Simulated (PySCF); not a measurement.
C₃H₅N.
SMILES: `C[C@@H]1C=N1`

The closed-shell SCF was solved with PySCF and density fitting under several settings on one GFN2-xTB geometry (grid level 2 and gas phase unless stated).

| settings | basis functions | SCF cycles | E (Eh) | HOMO (eV) | LUMO (eV) | dipole (D) |
| --- | --- | --- | --- | --- | --- | --- |
| PBE0/Sadlej pVTZ, IEF-PCM acetone | 141 | 13 | -171.8299 | -7.56 | -0.64 | 2.99 |
| wB97X/def2-SVPD, fitting basis def2-qzvpp-jkfit | 120 | 10 | -171.8348 | -9.99 | 1.72 | 2.34 |

Estimate the rows for these settings: (1) mPW1PW91/Sadlej pVTZ; (2) PBE0/cc-pVTZ.

```
            settings  basis functions  SCF cycles     E (Eh)  HOMO (eV)  LUMO (eV)  dipole (D)
mPW1PW91/Sadlej pVTZ              141          14  -171.9876      -7.56      -0.70        2.26
        PBE0/cc-pVTZ              190          14  -171.8493      -7.47      -0.48        2.20
```

Over all rows, what range does the HOMO–LUMO gap span?

From 6.86 eV (mPW1PW91/Sadlej pVTZ) to 11.71 eV (wB97X/def2-SVPD, fitting basis def2-qzvpp-jkfit). The functional of the narrowest has 25 % exact exchange, that of the widest range-separated exact exchange.

And the dipole moment?

From 2.20 D (PBE0/cc-pVTZ) to 2.99 D (PBE0/Sadlej pVTZ, IEF-PCM acetone); the largest is 1.36 times the smallest, and the median is 2.30 D.

Whole jobs, the steps after the SCF included, on Intel Xeon 6975P-C, one thread, no GPU, shared host:

| settings | work after the SCF | wall time | peak memory |
| --- | --- | --- | --- |
| PBE0/Sadlej pVTZ, IEF-PCM acetone | 25 singlets by full TDDFT, polarisability | 8.0 s | 0.57 GiB |
| wB97X/def2-SVPD, fitting basis def2-qzvpp-jkfit | 3 singlets by full TDDFT, 5 Tamm–Dancoff triplets, polarisability | 4.7 s | 0.53 GiB |
| mPW1PW91/Sadlej pVTZ | 3 singlets by TDA, polarisability | 4.3 s | 0.54 GiB |
| PBE0/cc-pVTZ | 1 singlet by TDA, 5 Tamm–Dancoff triplets, polarisability | 6.9 s | 0.73 GiB |

Cycle counts include a coarse-grid stage where the run had one. The species at its GFN2-xTB geometry.
